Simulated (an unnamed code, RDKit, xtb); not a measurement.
# C3H7O2: from the formula to a structure

Only the formula C3H7O2 is given (odd number of electrons). Aim: find the structure of lowest free energy at 298.15 K, then its properties.

The funnel: GFN2-xTB relaxations, single points with a density functional, relaxations at PBE0-D3(BJ)/def2-SVP, harmonic vibrations, and a last energy at a higher level. All values are calculated.

2 further runs of the same task are left out: 2 set aside as unsound or not needed.

### 1 Drawing up candidates

All bonding patterns within simple valence rules are listed by program: one Lewis structure each, at most two rings and one unusual centre or charged pair. O–O, O–halogen and N–halogen bonds and N–N–N chains are not drawn. That gives 28 candidates.

c036 CO[CH]OC; c039 CO[C@H](C)[O]; c094 [CH2]OCCO; c171 [O]CCCO; c244 CCC([O])O; c246 [CH2]CC(O)O; c259 CCO[CH]O; c334 [CH2][C@H](O)OC; c345 CO[C](C)O; c408 [CH2]O[C@H](C)O; c421 [CH2]COCO; c489 [CH2][C@H](O)CO; c497 CC(C)([O])O; c509 CC[C](O)O; c529 CO[CH]CO; c603 O[CH]CCO; c608 [CH2]C(C)(O)O; c689 C[C@H](O)[CH]O; c736 COCC[O]; c770 C[C@H](O)C[O]; c816 CCOC[O]; c939 C[CH]C(O)O; c946 C[C@H]([O])CO; c955 [CH2]OCOC; c960 C[C](O)CO; c965 OC[CH]CO; c974 COC[CH]O; c994 C[CH]OCO.

Candidates are built by distance geometry, with a force field where one applies, in up to four conformers (letters a to d).

### 2 Search with GFN2-xTB

All 68 starts are relaxed the same way. One of them, c965a (enumerated, embedded by distance geometry and MMFF94), in full:

Input file start.xyz:

```xyz
12
c965a
C      0.668391    -0.187352    -1.047666
C      0.078919    -0.085248     0.303421
C      0.934650    -0.413664     1.552370
O      1.418493    -1.319538    -1.168049
O      1.239733    -1.793236     1.515945
H      1.713112    -1.398929    -2.032198
H     -0.134917    -0.223155    -1.763368
H      1.289485     0.709953    -1.236522
H     -0.853178     0.432561     0.497857
H      1.791904     0.210469     1.538276
H      0.350878    -0.181304     2.436377
H      1.446414    -1.963464     0.633503
```

The run is started by

```sh
$ xtb start.xyz --gfn 2 --opt --uhf 1
```

The program printed, cut to the lines that bear on the results:

```text
* xtb version 6.7.1
[...]
          :  # basis functions                  27          :
[...]
          :  # electrons                        31          :
[...]
          :  Hamiltonian                  GFN2-xTB          :
[...]
          :  net charge                          0          :
          :  unpaired electrons                  1          :
[...]
   *** convergence criteria satisfied after 10 iterations ***
[...]
   *** GEOMETRY OPTIMIZATION CONVERGED AFTER 24 ITERATIONS ***
[...]
   *** convergence criteria satisfied after 3 iterations ***
[...]
         ::                     SUMMARY                     ::
         :::::::::::::::::::::::::::::::::::::::::::::::::::::
         :: total energy             -18.021754521913 Eh    ::
         :: gradient norm              0.000693035231 Eh/a0 ::
         :: HOMO-LUMO gap              8.899367837645 eV    ::
         ::.................................................::
         :: SCC energy               -18.183861120638 Eh    ::
         :: -> isotropic ES            0.048618121916 Eh    ::
         :: -> anisotropic ES          0.002017068621 Eh    ::
         :: -> anisotropic XC          0.000672066439 Eh    ::
         :: -> dispersion             -0.005523730178 Eh    ::
         :: repulsion energy           0.162106598725 Eh    ::
         :: add. restraining           0.000000000000 Eh    ::
         :: total charge               0.000000000000 e     ::
         :::::::::::::::::::::::::::::::::::::::::::::::::::::
[...]
        16        1.0000           -0.3084371              -8.3930 (HOMO)
        17                          0.0186087               0.5064 (LUMO)
[...]
     #   Z          covCN         q      C6AA      α(0)
     1   6          3.672     0.097    19.207     6.281
     2   6          2.883    -0.097    30.427     9.043
     3   6          3.674     0.093    19.265     6.290
     4   8          1.655    -0.439    21.611     6.276
     5   8          1.655    -0.449    21.825     6.307
     6   1          0.805     0.288     0.759     1.368
     7   1          0.922     0.035     2.511     2.478
     8   1          0.922     0.032     2.558     2.501
     9   1          0.926     0.035     2.521     2.483
    10   1          0.921     0.042     2.424     2.435
    11   1          0.924     0.051     2.313     2.378
    12   1          0.805     0.312     0.685     1.300
[...]
     #   Z sym  total        # sym  WBO       # sym  WBO       # sym  WBO
 ---------------------------------------------------------------------------
     1   6      3.954 --     2      1.068     4      0.990     8      0.940
                             7      0.936
     2   6      3.310 --     3      1.069     1      1.068     9      0.974
     3   6      3.967 --     2      1.069     5      0.994    11      0.966
                            10      0.920
     4   8      1.973 --     1      0.990     6      0.902
     5   8      1.954 --     3      0.994    12      0.872
     6   1      0.917 --     4      0.902
     7   1      0.997 --     1      0.936
     8   1      0.998 --     1      0.940
     9   1      0.999 --     2      0.974
    10   1      0.995 --     3      0.920
    11   1      0.997 --     3      0.966
[...]
molecular dipole:
                 x           y           z       tot (Debye)
 q only:        0.004       0.455      -0.866
   full:        0.028       0.624      -1.322       3.717
molecular quadrupole (traceless):
[...]
          | TOTAL ENERGY              -18.021754521913 Eh   |
          | GRADIENT NORM               0.000693035231 Eh/α |
          | HOMO-LUMO GAP               8.899367837645 eV   |
           -------------------------------------------------
[...]
```

### 3 Distinct minima at GFN2-xTB

68 of the 68 relaxations converged; 1 ended on a minimum already found. 67 distinct structures remain, the lowest 22 here:

| label | start | SMILES after | spin | energy (kcal/mol) |
| --- | --- | --- | --- | --- |
| c509a | drawn | CC[C](O)O | doublet | 0.0 |
| c509b | drawn | CC[C](O)O | doublet | 2.5 |
| c345a | drawn | CO[C](C)O | doublet | 4.4 |
| c497a | drawn | CC(C)([O])O | doublet | 4.8 |
| c259a | drawn | CCO[CH]O | doublet | 5.0 |
| c345b | drawn | CO[C](C)O | doublet | 5.3 |
| c244a | drawn | CCC([O])O | doublet | 6.0 |
| c244b | drawn | CCC([O])O | doublet | 6.4 |
| c960a | drawn | C[C](O)CO | doublet | 6.8 |
| c960c | drawn | C[C](O)CO | doublet | 7.4 |
| c259c | drawn | CCO[CH]O | doublet | 7.5 |
| c259b | drawn | CCO[CH]O | doublet | 8.0 |
| c960b | drawn | C[C](O)CO | doublet | 8.2 |
| c994a | drawn | C[CH]OCO | doublet | 8.4 |
| c994b | drawn | C[CH]OCO | doublet | 8.9 |
| c408a | drawn | [CH2]O[C@H](C)O | doublet | 9.0 |
| c939a | drawn | C[CH]C(O)O | doublet | 9.1 |
| c939b | drawn | C[CH]C(O)O | doublet | 9.7 |
| c039a | drawn | CO[C@H](C)[O] | doublet | 9.9 |
| c994c | drawn | C[CH]OCO | doublet | 10.4 |
| c603a | drawn | O[CH]CCO | doublet | 11.0 |
| c036a | drawn | CO[CH]OC | doublet | 11.0 |

GFN2-xTB has no spin polarisation, so it can't rank spin states and is rough for open shells.

### 4 Second filter: single points

A choice of the minima (the low ones first, few conformers of a pattern, up to a cap) and the lowest that fell apart get a single point at r2SCAN-D4/def2-SVP on the tight-binding geometry, and one at HF/STO-3G for comparison. Within 40 kcal/mol but not screened, among others: c259b, c960b, c039a, c994c, c603a, c036a, c816a, c689b, c608a, c816c and 41 more. The first, c509a:

Input file input.yaml:

```yaml
crystal:
  periodic: [false, false, false]
  atoms:
    - {symbol: C, position_ang: [-1.431253, -0.784901, -0.260409]}
    - {symbol: C, position_ang: [-0.061165, -0.084515, -0.312363]}
    - {symbol: C, position_ang: [0.867049, -0.533077, 0.770420]}
    - {symbol: O, position_ang: [1.441041, -1.768346, 0.609010]}
    - {symbol: O, position_ang: [0.547364, -0.274776, 2.098983]}
    - {symbol: H, position_ang: [-1.933421, -0.580503, 0.683291]}
    - {symbol: H, position_ang: [-1.297715, -1.859068, -0.355619]}
    - {symbol: H, position_ang: [-2.062104, -0.435153, -1.073841]}
    - {symbol: H, position_ang: [0.418360, -0.306675, -1.265540]}
    - {symbol: H, position_ang: [-0.202325, 0.997570, -0.240804]}
    - {symbol: H, position_ang: [1.657296, -2.106881, 1.485278]}
    - {symbol: H, position_ang: [0.020719, 0.527368, 2.146374]}
basis:
  gaussian:
    orbitals: def2-SVP
magnetization:
  spin_polarized: true
  initial_magnetization: 1
hamiltonian:
  xc: {name: r2SCAN}
  dispersion: d4
scf:
  lower_state_search: off
```

The run is started by

```sh
$ dft run input.yaml --threads 2 --pin off --max-ram 4350MiB --events-out events.jsonl --progress --plain --runs-dir runs
```

The program printed, cut to the lines that bear on the results:

```text
Warning: RAYON_NUM_THREADS=2 ignored (pool sized by the plan → 2); use --threads N
Functional definition: r2SCAN
  name "r2SCAN"
[...]
1166 factors; their error is unknown
[...]
mean field -7308.24911110 eV, -268.5732011238 hartree, gradient 8.6e-6 eV, S^2 0.754054; 0 other end points of the search recorded, 0 dependent functions left out
reference -7308.24912151 eV, -268.5732015062 hartree; 21, 20 occupied and 84, 85 virtual orbitals, 1166 factors
Total energy: -7308.29935455 eV, -268.5750475365 hartree
Checks for a lower state left out: stability, starts, cluster_reference, orbital_swaps, neighbouring_geometries, increment
```

Run time: 3.6 s. Hardware: 2 threads of Arm Neoverse V1, shared host.

Relative energies in kcal/mol, each column from its lowest structure that stays in one piece:

| label | SMILES | spin | GFN2-xTB | HF/STO-3G | r2SCAN-D4/def2-SVP |
| --- | --- | --- | --- | --- | --- |
| c509a | CC[C](O)O | doublet | 0.0 | 5.2 | 0.0 |
| c509b | CC[C](O)O | doublet | 2.5 | 7.6 | 2.5 |
| c960a | C[C](O)CO | doublet | 6.8 | 13.6 | 3.1 |
| c939a | C[CH]C(O)O | doublet | 9.1 | 16.8 | 3.7 |
| c939b | C[CH]C(O)O | doublet | 9.7 | 17.3 | 4.1 |
| c497a | CC(C)([O])O | doublet | 4.8 | 0.0 | 5.1 |
| c960c | C[C](O)CO | doublet | 7.4 | 14.6 | 6.2 |
| c244a | CCC([O])O | doublet | 6.0 | 5.9 | 7.0 |
| c244b | CCC([O])O | doublet | 6.4 | 6.3 | 7.4 |
| c345a | CO[C](C)O | doublet | 4.4 | 5.4 | 9.4 |
| c408a | [CH2]O[C@H](C)O | doublet | 9.0 | 11.5 | 9.7 |
| c345b | CO[C](C)O | doublet | 5.3 | 6.5 | 10.2 |
| c994a | C[CH]OCO | doublet | 8.4 | 11.3 | 10.6 |
| c259a | CCO[CH]O | doublet | 5.0 | 6.6 | 11.4 |
| c994b | C[CH]OCO | doublet | 8.9 | 13.4 | 12.0 |
| c259c | CCO[CH]O | doublet | 7.5 | 10.3 | 14.0 |

### 5 Relaxing the best candidates

6 candidates are relaxed at PBE0-D3(BJ)/def2-SVP (chosen among the lowest in one piece). The first, c509a:

Changes to input.yaml since step 4:

```diff
@@ -18,2 +18,3 @@
     orbitals: def2-SVP
+total_charge: 0
 magnetization:
@@ -22,5 +23,5 @@
 hamiltonian:
-  xc: {name: r2SCAN}
-  dispersion: d4
-scf:
-  lower_state_search: off
+  xc: pbe0
+  dispersion: d3bj
+relax:
+  f_tol: 0.003
```

The run is started by

```sh
$ dft run input.yaml --threads 2 --pin off --max-ram 4350MiB --events-out events.jsonl --progress --plain --runs-dir runs
```

The program printed, cut to the lines that bear on the results:

```text
Warning: RAYON_NUM_THREADS=2 ignored (pool sized by the plan → 2); use --threads N
[...]
Functional definition: PBE0
  name "PBE0"
[...]
1170 factors; integrals over basis functions are off by at most 3.3e-4 eV
[...]
mean field -7304.14027912 eV, -268.4222043335 hartree, gradient 5.2e-5 eV, S^2 0.752989; 0 other end points of the search recorded, 0 dependent functions left out
[...]
reference -7304.14030248 eV, -268.4222051921 hartree; 21, 20 occupied and 84, 85 virtual orbitals, 1170 factors
relax step   1: F+E_penalty+E_count = -7304.31864559 eV  Δ(F+E_penalty+E_count) = +0.000e0 eV  max|allowed force component| = 7.805e-1 eV/Å  Δτ_max = 0.0000 Å  (31 SCF iters, accepted)
[...]
relax step   4: F+E_penalty+E_count = -7304.40648243 eV  Δ(F+E_penalty+E_count) = -8.137e-3 eV  max|allowed force component| = 8.926e-1 eV/Å  Δτ_max = 0.1278 Å  (31 SCF iters, accepted)
[...]
Atom 2 at     0.832395    -0.528258     0.797960 Å, force    -0.000096     0.001868     0.001499 eV/Å
Atom 3 at     1.262750    -1.806614     0.655378 Å, force     0.000704    -0.002282    -0.000284 eV/Å
Atom 4 at     0.425010    -0.297422     2.093536 Å, force     0.000066    -0.000127    -0.001082 eV/Å
Atom 5 at    -1.943248    -0.669238     0.658152 Å, force     0.000066     0.000104     0.000020 eV/Å
Atom 6 at    -1.268050    -1.899226    -0.431227 Å, force     0.000096    -0.000147     0.000186 eV/Å
Atom 7 at    -2.080143    -0.462436    -1.108295 Å, force    -0.000182    -0.000080    -0.000228 eV/Å
Atom 8 at     0.440700    -0.243352    -1.260241 Å, force     0.000158     0.000075    -0.000001 eV/Å
Atom 9 at    -0.240257     1.002772    -0.213596 Å, force    -0.000249     0.000220    -0.000198 eV/Å
Atom 10 at     1.697818    -2.055080     1.480226 Å, force    -0.000043    -0.000049    -0.000304 eV/Å
Atom 11 at     0.341523     0.653906     2.216608 Å, force     0.000089     0.000481     0.000443 eV/Å
Dipole moment:    -0.011683     0.269678     0.152311 e Å
```

Run time: 49 s. Hardware: 2 threads of Arm Neoverse V1, shared host.

Energy change by step (eV): 0.0000, -0.0640, -0.0797, -0.0878, -0.0904, -0.0993, -0.1056, -0.1057, -0.1059, -0.1062, -0.1062, -0.1062.

After the run. Bond lengths: C1–C2 1.529 Å, C2–C3 1.498 Å, C3–O4 1.356 Å, C3–O5 1.378 Å, C1–H6 1.101 Å, C1–H7 1.100 Å, C1–H8 1.100 Å, C2–H9 1.101 Å, C2–H10 1.104 Å, O4–H11 0.965 Å, O5–H12 0.963 Å. Some angles: C1–C2–C3 113.1°, C2–C3–O4 113.2°, C2–C3–O5 117.5°, O4–C3–O5 110.5°, C1–C2–H9 110.4°, C1–C2–H10 110.2°, C3–C2–H9 107.9°, C3–C2–H10 108.6°, C2–C1–H6 110.6°, C2–C1–H7 110.3°.

### 6 The relaxed candidates

| label | spin | r2SCAN-D4/def2-SVP (kcal/mol) | PBE0-D3(BJ)/def2-SVP, relaxed (kcal/mol) | time | note |
| --- | --- | --- | --- | --- | --- |
| c509a | doublet | 0.0 | 0.0 | 49 s |  |
| c509b | doublet | 2.5 | 0.0 | 90 s | same minimum as c509a |
| c960a | doublet | 3.1 | 4.0 | 40 s |  |
| c939b | doublet | 4.1 | 5.6 | 59 s |  |
| c939a | doublet | 3.7 | 5.7 | 55 s |  |
| c497a | doublet | 5.1 | 6.2 | 2 min |  |

c509a: Bond lengths: C1–C2 1.529 Å, C2–C3 1.498 Å, C3–O4 1.356 Å, C3–O5 1.378 Å, C1–H6 1.101 Å, C1–H7 1.100 Å, C1–H8 1.100 Å, C2–H9 1.101 Å, C2–H10 1.104 Å, O4–H11 0.965 Å, O5–H12 0.963 Å. Some angles: C1–C2–C3 113.1°, C2–C3–O4 113.2°, C2–C3–O5 117.5°, O4–C3–O5 110.5°, C1–C2–H9 110.4°, C1–C2–H10 110.2°, C3–C2–H9 107.9°, C3–C2–H10 108.6°, C2–C1–H6 110.6°, C2–C1–H7 110.3°.

c509b: Bond lengths: C1–C2 1.529 Å, C2–C3 1.498 Å, C3–O4 1.378 Å, C3–O5 1.356 Å, C1–H6 1.100 Å, C1–H7 1.100 Å, C1–H8 1.101 Å, C2–H9 1.101 Å, C2–H10 1.104 Å, O4–H11 0.963 Å, O5–H12 0.965 Å. Some angles: C1–C2–C3 113.1°, C2–C3–O4 117.5°, C2–C3–O5 113.3°, O4–C3–O5 110.5°, C1–C2–H9 110.4°, C1–C2–H10 110.2°, C3–C2–H9 107.9°, C3–C2–H10 108.6°, C2–C1–H6 111.6°, C2–C1–H7 110.3°.

c960a: Bond lengths: C1–C2 1.480 Å, C2–C3 1.492 Å, C2–O4 1.358 Å, C3–O5 1.415 Å, C1–H6 1.110 Å, C1–H7 1.101 Å, C1–H8 1.100 Å, O4–H9 0.972 Å, C3–H10 1.106 Å, C3–H11 1.111 Å, O5–H12 0.965 Å. Some angles: C1–C2–C3 122.5°, C1–C2–O4 115.3°, C3–C2–O4 114.0°, C2–C3–O5 110.2°, C2–C1–H6 112.1°, C2–C1–H7 110.7°, C2–C1–H8 111.0°, C2–C3–H10 110.8°, C2–C3–H11 111.4°, O5–C3–H10 112.8°.

c939b: Bond lengths: C1–C2 1.480 Å, C2–C3 1.491 Å, C3–O4 1.398 Å, C3–O5 1.398 Å, C1–H6 1.110 Å, C1–H7 1.100 Å, C1–H8 1.100 Å, C2–H9 1.095 Å, C3–H10 1.114 Å, O4–H11 0.966 Å, O5–H12 0.964 Å. Some angles: C1–C2–C3 122.7°, C2–C3–O4 112.0°, C2–C3–O5 108.6°, O4–C3–O5 112.3°, C1–C2–H9 120.2°, C3–C2–H9 115.0°, C2–C1–H6 111.7°, C2–C1–H7 111.7°, C2–C1–H8 110.8°, C2–C3–H10 110.1°.

### 7 Vibrations and thermal terms

The lowest few in one piece go on as finalists (c497a drops out). Harmonic vibrations at PBE0-D3(BJ)/def2-SVP test each finalist and give the zero-point energy and the thermal terms. The first, c509a:

Input file input.yaml:

```yaml
crystal:
  periodic: [false, false, false]
  atoms:
    - symbol: C
      position_ang: [-1.423384, -0.818374, -0.300315]
    - symbol: C
      position_ang: [-0.081268, -0.085634, -0.303407]
    - symbol: C
      position_ang: [0.832395, -0.528258, 0.797960]
    - symbol: O
      position_ang: [1.262750, -1.806614, 0.655378]
    - symbol: O
      position_ang: [0.425010, -0.297422, 2.093536]
    - symbol: H
      position_ang: [-1.943248, -0.669238, 0.658152]
    - symbol: H
      position_ang: [-1.268050, -1.899226, -0.431227]
    - symbol: H
      position_ang: [-2.080143, -0.462436, -1.108295]
    - symbol: H
      position_ang: [0.440700, -0.243352, -1.260241]
    - symbol: H
      position_ang: [-0.240257, 1.002772, -0.213596]
    - symbol: H
      position_ang: [1.697818, -2.055080, 1.480226]
    - symbol: H
      position_ang: [0.341523, 0.653906, 2.216608]
basis:
  gaussian: {orbitals: def2-SVP}
magnetization: {spin_polarized: true, initial_magnetization: 1}
hamiltonian: {xc: pbe0, dispersion: d3bj}
phonons: {}
scf: {lower_state_search: off}
```

The run is started by

```sh
$ dft run input.yaml --threads 2 --pin off --max-ram 4350MiB --events-out events.jsonl --progress --plain --runs-dir runs
```

The program printed, cut to the lines that bear on the results:

```text
Warning: RAYON_NUM_THREADS=2 ignored (pool sized by the plan → 2); use --threads N
Functional definition: PBE0
  name "PBE0"
[...]
1170 factors; integrals over basis functions are off by at most 3.4e-4 eV
[...]
mean field -7304.24675783 eV, -268.4261173541 hartree, gradient 2.8e-6 eV, S^2 0.752544; 0 other end points of the search recorded, 0 dependent functions left out
[...]
reference -7304.24678136 eV, -268.4261182188 hartree; 21, 20 occupied and 84, 85 virtual orbitals, 1170 factors
[...]
1170 factors; integrals over basis functions are off by at most 3.4e-4 eV
mean field -7304.24658766 eV, -268.4261111005 hartree, gradient 2.0e-6 eV, S^2 0.752542; 0 other end points of the search recorded, 0 dependent functions left out
[...]
reference -7304.24661119 eV, -268.4261119650 hartree; 21, 20 occupied and 84, 85 virtual orbitals, 1170 factors
[...]
1170 factors; integrals over basis functions are off by at most 3.4e-4 eV
[...]
Atom 6 at    -1.268050    -1.899226    -0.431227 Å, force     0.000067    -0.000213     0.000165 eV/Å
Atom 7 at    -2.080143    -0.462436    -1.108295 Å, force    -0.000193    -0.000080    -0.000238 eV/Å
Atom 8 at     0.440700    -0.243352    -1.260241 Å, force     0.000144     0.000088     0.000002 eV/Å
Atom 9 at    -0.240257     1.002772    -0.213596 Å, force    -0.000183     0.000181    -0.000075 eV/Å
Atom 10 at     1.697818    -2.055080     1.480226 Å, force    -0.000050    -0.000043    -0.000296 eV/Å
Atom 11 at     0.341523     0.653906     2.216608 Å, force     0.000120     0.000472     0.000507 eV/Å
Dipole moment:    -0.011684     0.269676     0.152311 e Å
Vibrations: 103.47 220.44 224.73 294.76 357.00 404.25 521.14 660.38 786.36 854.12 983.43 1057.42 1076.53 1138.02 1165.81 1255.27 1318.43 1376.89 1395.44 1445.49 1452.49 1461.97 1484.72 3060.72 3063.76 3125.34 3156.88 3166.07 3866.29 3898.39 cm⁻¹, zero-point energy 2.750961 eV
Checks for a lower state left out: stability, starts, cluster_reference, orbital_swaps, neighbouring_geometries, increment
```

Run time: 2.8 min. Hardware: 2 threads of Arm Neoverse V1, shared host.

### 8 Thermal terms of the finalists

At 298.15 K and 1 atm, ideal gas, rigid rotor and harmonic oscillator:

| label | SMILES | spin | point group | lowest mode (cm⁻¹) | zero-point (kcal/mol) | G − E (kcal/mol) |
| --- | --- | --- | --- | --- | --- | --- |
| c509a | CC[C](O)O | doublet | C1 | 103 | 63.4 | 44.2 |
| c960a | C[C](O)CO | doublet | C1 | 132 | 63.5 | 44.5 |
| c939b | C[CH]C(O)O | doublet | C1 | 84 | 62.6 | 43.1 |
| c939a | C[CH]C(O)O | doublet | C1 | 86 | 62.5 | 43.0 |

Chiral structures get −RT ln 2 for their mirror image.

### 9 Energies at the top level

Each finalist gets a single point at CCSD(T)/def2-SVP + MP2/def2-TZVPP - MP2/def2-SVP.

c509a, CCSD(T)/def2-SVP:

Input file input.yaml:

```yaml
crystal:
  periodic: [false, false, false]
  atoms:
    - {symbol: C, position_ang: [-1.423384, -0.818374, -0.300315]}
    - {symbol: C, position_ang: [-0.081268, -0.085634, -0.303407]}
    - {symbol: C, position_ang: [0.832395, -0.528258, 0.797960]}
    - {symbol: O, position_ang: [1.262750, -1.806614, 0.655378]}
    - {symbol: O, position_ang: [0.425010, -0.297422, 2.093536]}
    - {symbol: H, position_ang: [-1.943248, -0.669238, 0.658152]}
    - {symbol: H, position_ang: [-1.268050, -1.899226, -0.431227]}
    - {symbol: H, position_ang: [-2.080143, -0.462436, -1.108295]}
    - {symbol: H, position_ang: [0.440700, -0.243352, -1.260241]}
    - {symbol: H, position_ang: [-0.240257, 1.002772, -0.213596]}
    - {symbol: H, position_ang: [1.697818, -2.055080, 1.480226]}
    - {symbol: H, position_ang: [0.341523, 0.653906, 2.216608]}
basis:
  gaussian:
    orbitals: def2-SVP
magnetization:
  spin_polarized: true
  initial_magnetization: 1
correlation:
  method: ccsd_t
  frozen_orbitals: {H: 0, O: 1, C: 1}
scf:
  omitted_lower_state_checks: [cluster_reference]
```

The run is started by

```sh
$ dft run input.yaml --threads 2 --pin off --max-ram 4350MiB --events-out events.jsonl --progress --plain --runs-dir runs
```

The program printed, cut to the lines that bear on the results:

```text
Warning: RAYON_NUM_THREADS=2 ignored (pool sized by the plan → 2); use --threads N
Functional definition: HF
  name "HF"
[...]
1065 factors; integrals over basis functions are off by at most 1.3e-3 eV
[...]
mean field -7269.83482838 eV, -267.1615022721 hartree, gradient 3.0e-6 eV, S^2 0.757043; 0 other end points of the search recorded, 0 dependent functions left out
5 core orbitals not correlated: weight in the atoms' cores, before any rotation towards them, 1.000 or more for the frozen orbitals, at most 0.000 for the correlated occupied ones
reference -7269.83482838 eV, -267.1615022721 hartree; 16, 15 occupied and 84, 85 virtual orbitals, 1065 factors
second order -21.03588285 eV of doubles, -0.00000000 eV of singles
cycle   1  -21.73022770 eV  change   -6.9e-1 eV  update   9.5e-2
[...]
cycle  10  -22.36337500 eV  change    2.9e-5 eV  update   3.3e-5
perturbative correction -0.58660961 eV, -0.0215575055 hartree
Total energy: -7292.78481300 eV, -268.0048986505 hartree
Checks for a lower state left out: cluster_reference
```

Wall time 41 s (2 threads of Arm Neoverse V1, shared host); peak memory 1.2 GiB.

[end of part 1 of 2]
